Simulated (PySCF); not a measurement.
**One shape, several levels: CH4N (SMILES [CH2]N)**

Wanted: a comparison of 6 runs (UHF/STO-3G, U-r2SCAN/def2-TZVP, U-wB97X/def2-TZVP, UCAM-B3LYP/def2-TZVP, UPBE/def2-TZVP, UPBE0/def2-TZVP) of CH4N. 

The calculation is run with PySCF 2.14.0.

1 further run of the same task is left out (set aside as unsound or not needed).

### 1 The structure to begin with

The species is CH4N (6 atoms), meant as a doublet with charge 0. SMILES: `[CH2]N`. The coordinates come from a PBE0-D4/def2-TZVP relaxation. This is one conformer, not always the lowest.

Bond lengths: C1–N2 1.386 Å, C1–H3 1.082 Å, C1–H4 1.082 Å, N2–H5 1.008 Å, N2–H6 1.008 Å. Angles: C1–N2–H5 115.5°, C1–N2–H6 115.5°, N2–C1–H3 116.9°, N2–C1–H4 116.8°, H5–N2–H6 111.4°, H3–C1–H4 118.6°.

### 2 A single-point energy at UHF/STO-3G (run 1)

File job.py:

```python
from pyscf import gto, scf

mol = gto.M(
    atom=[
    ('C', (-0.319900, -0.571400, -0.195400)),
    ('N', (0.368400, 0.544400, 0.254100)),
    ('H', (-1.285500, -0.763000, 0.252600)),
    ('H', (0.275200, -1.412900, -0.523600)),
    ('H', (1.200400, 0.778600, -0.264400)),
    ('H', (-0.196500, 1.360300, 0.430400)),
],
    spin=1,
    verbose=3,
    charge=0,
    basis='sto-3g',
    max_memory=1860,
)

mf = scf.UHF(mol)
mf.conv_tol = 1e-10
mf.kernel()
if not mf.converged:
    mf = mf.newton().run(mf.mo_coeff, mf.mo_occ)

e_tot = mf.e_tot
print('E(%s) = %.9f' % ('HF', e_tot))
```

Started as:

```bash
OMP_NUM_THREADS=1 python job.py
```

Log:

```text
converged SCF energy = -93.3937420460986  <S^2> = 0.75853225  2S+1 = 2.0085141
E(HF) = -93.393742046
```

Run time: 0.88 s. Hardware: 1 thread of Arm Neoverse N1, shared host; peak memory 0.099 GiB.

### 3 A single-point energy at U-r2SCAN/def2-TZVP (run 2)

File input.py:

```python
from pyscf import gto, dft

system = gto.Mole()
system.atom = '''
C   -0.319900  -0.571400  -0.195400
N    0.368400   0.544400   0.254100
H   -1.285500  -0.763000   0.252600
H    0.275200  -1.412900  -0.523600
H    1.200400   0.778600  -0.264400
H   -0.196500   1.360300   0.430400
'''
system.verbose = 3
system.spin = 1
system.max_memory = 1860
system.basis = 'def2-tzvp'
system.build()

myscf = dft.UKS(system)
myscf.xc = 'r2scan'
myscf.conv_tol = 1e-10
myscf.grids.level = 5
myscf.kernel()
if not myscf.converged:
    myscf = myscf.newton().run(myscf.mo_coeff, myscf.mo_occ)

etot = myscf.e_tot
print('Final energy', etot)
```

Started as:

```bash
OMP_NUM_THREADS=1 python input.py
```

Log:

```text
WARN: HOMO -0.154497174222637 >= LUMO -0.154497174222648

converged SCF energy = -95.1823197851632  <S^2> = 0.7557589  2S+1 = 2.0057506
Final energy -95.18231978516317
```

It took 74 s on 1 thread of Arm Neoverse N1, shared host; peak memory 0.48 GiB.

Runs 3 to 5 aren't shown in full; the table further down has their settings and results.

### 4 The energy at UPBE0/def2-TZVP (run 6)

File geometry.xyz:

```xyz
6

C     -0.319900    -0.571400    -0.195400
N      0.368400     0.544400     0.254100
H     -1.285500    -0.763000     0.252600
H      0.275200    -1.412900    -0.523600
H      1.200400     0.778600    -0.264400
H     -0.196500     1.360300     0.430400
```

File job.py:

```python
from pyscf import gto, dft

mol = gto.M(
    atom='geometry.xyz',
    basis='def2-tzvp',
    max_memory=1860,
    verbose=4,
    spin=1,
    charge=0,
)

mf = dft.UKS(mol)
mf.xc = 'pbe0'
mf.conv_tol = 1e-10
mf.grids.level = 5
mf.kernel()
if not mf.converged:
    mf = mf.newton().run(mf.mo_coeff, mf.mo_occ)

e_final = mf.e_tot
print('Final energy', e_final)
```

Started as:

```bash
OMP_NUM_THREADS=1 python job.py
```

Log:

```text
PySCF version 2.14.0

[... 54 lines left out ...]
WARN: HOMO -0.137082182135575 >= LUMO -0.137082182135579
[... 46 lines left out ...]
converged SCF energy = -95.1244927399654  <S^2> = 0.75442102  2S+1 = 2.0044161
Final energy -95.1244927399654
```

It took 28 s on 1 thread of Arm Neoverse N1, shared host; peak memory 0.42 GiB.

### 5 Overview of the runs

| run | level | integration grid | energy (Eh) | dipole moment (D) | HOMO energy (eV) | LUMO energy (eV) | wall time |
| --- | --- | --- | --- | --- | --- | --- | --- |
| 1 | UHF/STO-3G | – | -93.393742 | 1.01 | -6.33 | 9.69 | 0.88 s |
| 2 | U-r2SCAN/def2-TZVP | 5 | -95.182320 | 1.20 | -3.36 | -0.61 | 74 s |
| 3 | U-wB97X/def2-TZVP | 5 | -95.210933 | 1.19 | -6.75 | 1.92 | 36 s |
| 4 | UCAM-B3LYP/def2-TZVP | 5 | -95.191314 | 1.19 | -5.78 | 0.95 | 35 s |
| 5 | UPBE/def2-TZVP | 5 | -95.114155 | 1.29 | -2.98 | -1.28 | 24 s |
| 6 | UPBE0/def2-TZVP | 5 | -95.124493 | 1.20 | -4.38 | -0.06 | 28 s |

### 6 What came out

```
                                 quantity         value
                      run 6: total energy  -95.12449 Eh
                     run 6: dipole moment        1.20 D
run 6: HOMO energy (highest over α and β)      -4.38 eV
 run 6: LUMO energy (lowest over α and β)      -0.06 eV
                              run 6: ⟨S²⟩         0.754
```

**Reading.** The dipole moment (its size) runs from 1.01 D (UHF/STO-3G) to 1.29 D (UPBE/def2-TZVP). The two ends differ in method and basis. Totals of different functionals can't be ranked against each other. In run 1 the basis is minimal, so the values are rough. All runs together took 3.3 min, the longest 74 s.
